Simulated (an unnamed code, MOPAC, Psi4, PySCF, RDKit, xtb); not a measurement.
Dimer: C2H2 (SMILES C#C) (first 4 atoms) with C2H2 (SMILES C#C); geometry from B3LYP-D3(BJ)/def2-TZVP.
(charge 0, multiplicity 1):
```xyz
8

C      0.73750    -0.13074    -0.66725
C     -0.43466     0.09780    -0.75003
H      1.77856    -0.33369    -0.59543
H     -1.47549     0.30065    -0.82533
C     -0.10942     0.01108     3.01311
C     -0.19440     0.01963     4.20757
H     -0.03405     0.00336     1.95059
H     -0.26974     0.02691     5.26744
```

| level | interaction energy (kJ/mol) | minus MP2/CBS(aug-cc-pVTZ, aug-cc-pVQZ) + ΔCCSD(T)/aug-cc-pVDZ |
|---|---|---|
| MMFF94 | 2.0 | 8.2 |
| UFF | 0.5 | 6.7 |
| GFN-FF | -3.7 | 2.5 |
| AM1 | -1.7 | 4.6 |
| PM3 | -3.7 | 2.5 |
| PM6 | -1.9 | 4.3 |
| PM7 | -3.4 | 2.8 |
| GFN1-xTB | -2.7 | 3.6 |
| HF/3-21G (no counterpoise) | -6.5 | -0.3 |
| HF/6-31G* (no counterpoise) | -4.6 | 1.7 |
| HF/aug-cc-pVDZ | -1.6 | 4.6 |
| SVWN5/def2-TZVPPD | -9.9 | -3.6 |
| PBE-D3(BJ)/def2-TZVPPD | -7.6 | -1.4 |
| BLYP/def2-TZVPPD | -1.3 | 4.9 |
| BP86/6-31G* (no counterpoise) | -5.3 | 0.9 |
| revPBE-D3(BJ)/def2-TZVPPD | -6.9 | -0.7 |
| r2SCAN/def2-TZVPPD | -5.1 | 1.2 |
| r2SCAN-D3(BJ)/def2-TZVPPD | -6.2 | 0.0 |
| B97M-V/def2-TZVPPD | -6.5 | -0.3 |
| B3LYP/6-31G* (no counterpoise) | -6.8 | -0.5 |
| B3LYP-D4/def2-TZVPPD | -6.4 | -0.1 |
| PBE0-D4/def2-TZVPPD | -7.3 | -1.0 |
| BHLYP-D3(BJ)/def2-TZVPPD | -7.2 | -1.0 |
| BHLYP-D4/def2-TZVPPD | -6.9 | -0.7 |
| CAM-B3LYP-D3(BJ)/def2-TZVPPD | -6.7 | -0.5 |
| wB97X-V/def2-TZVPPD | -6.2 | 0.0 |
| B2PLYP-D3(BJ)/def2-TZVPPD | -6.1 | 0.1 |
| B2PLYP-D4/def2-TZVPPD | -6.0 | 0.3 |
| MP2/6-31G* | -4.3 | 1.9 |
| MP2/6-31G* (no counterpoise) | -8.5 | -2.3 |
| MP2/aug-cc-pVDZ | -5.4 | 0.8 |
| MP2/aug-cc-pVTZ | -6.4 | -0.2 |
| MP2/CBS(aug-cc-pVTZ, aug-cc-pVQZ) | -6.8 | -0.6 |
| SCS-MP2/aug-cc-pVDZ | -4.1 | 2.1 |
| SCS-MP2/aug-cc-pVTZ | -5.0 | 1.2 |
| SCS-MP2/aug-cc-pVQZ | -5.2 | 1.0 |
| CCSD/aug-cc-pVDZ | -4.2 | 2.1 |
| CCSD(T)/aug-cc-pVDZ | -4.8 | 1.4 |
| MP2/CBS(aug-cc-pVTZ, aug-cc-pVQZ) + ΔCCSD(T)/aug-cc-pVDZ | -6.2 | 0.0 |
| SAPT0/jun-cc-pV(D+d)Z | -5.7 | 0.6 |

 The comparison column counts from a level with limits of its own.

The rows run from -9.9 (SVWN5/def2-TZVPPD) to 2.0 kJ/mol (MMFF94). The dispersion term adds -1.2 in r2SCAN-D3(BJ). The 5 functionals in def2-TZVPPD without D3 or D4 span 8.6, from SVWN5 to BLYP.

Counterpoise-corrected where a basis set is named; no monomer relaxation. Rows marked so take none. RDKit's UFF carries no charges.

Frozen-core correlation. CBS: X⁻³ extrapolation of the correlation energy, Hartree–Fock from the larger set. Rows in 3-21G, 6-31G* carry no dispersion term and start afresh at each structure (6-31G* with six Cartesian d functions). MP2/6-31G* freezes PySCF's default core. The state reached by AM1, PM3, PM6, PM7 isn't checked; PM7 holds dispersion and hydrogen-bond terms.

Codes used: unnamed code (Gaussian orbitals); MOPAC for AM1, PM3, PM6, PM7 (differences of heats of formation); Psi4 for SAPT; PySCF for 3-21G rows, 6-31G* rows, the dispersion terms; RDKit for the force fields; xtb for the GFN methods. Values without a source in brackets are computed.

The unnamed code is an electronic-structure program.
